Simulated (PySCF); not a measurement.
Species: 1,1-dichloropropane, C3H6Cl2.
Z-matrix (Å and degrees, PBE0-D3(BJ)/def2-SVP geometry), rows numbered from 1:
```
C 
C   1  1.5170
C   2  1.5154  1  115.25
Cl  3  1.7853  2  111.50  1   -61.94
Cl  3  1.7857  2  111.49  1    61.97
H   1  1.0997  2  110.89  3   -59.87
H   1  1.0996  2  110.92  3    60.18
H   1  1.0993  2  110.46  3  -179.84
H   2  1.1031  1  110.62  3  -120.99
H   2  1.1030  1  110.61  3   120.99
H   3  1.0964  2  111.44  1  -179.99
```

Jobs on this species (11 atoms, 58 electrons) with PySCF (density fitting). Hardware of each: one thread of an Intel Xeon Platinum 8488C, shared host. Times come from a shared host and carry two figures at best. Peak memory is the resident size of the whole Python process, interpreter and libraries included.

**Question.** Rank these jobs by wall time, shortest first.
A. delta-SCF UKS SCAN, pcX-2 on the ionised atom, pcseg-1 elsewhere, spin-free X2C; ΔSCF core ionisation, 5 holes; 150 basis functions
B. B3LYP/def2-SVPD; 10 singlets by full TDDFT, 4 Tamm–Dancoff triplets, polarisability, ΔSCF ions; 162 basis functions
C. PBE0-D3(BJ)/def2-SVP, grid level 1; geometry optimisation from an MMFF94s start; 108 basis functions
D. PBE0/pcSseg-1; shieldings, charges and field gradients; 129 basis functions

**Answer.** D (11 s), C (23 s), A (37 s), B (84 s).

All jobs:

```tsv
level and settings	work	basis functions	SCF cycles	wall time	peak memory
PBE0/pcSseg-1	shieldings, charges and field gradients	129	12	11 s	0.65 GiB
PBE0-D3(BJ)/def2-SVP, grid level 1	geometry optimisation from an MMFF94s start	108	42	23 s	0.46 GiB
delta-SCF UKS SCAN, pcX-2 on the ionised atom, pcseg-1 elsewhere, spin-free X2C	ΔSCF core ionisation, 5 holes	150	75	37 s	0.59 GiB
PBE/pcSseg-2	shieldings	278	14	43 s	0.87 GiB
B3LYP/def2-SVPD	10 singlets by full TDDFT, 4 Tamm–Dancoff triplets, polarisability, ΔSCF ions	162	12	84 s	0.77 GiB
```

**Question.** What do all jobs in the table cost together?

**Answer.** About 3.3 min; the longest takes about 42 % of that, and about 7.6 times as long as the shortest.
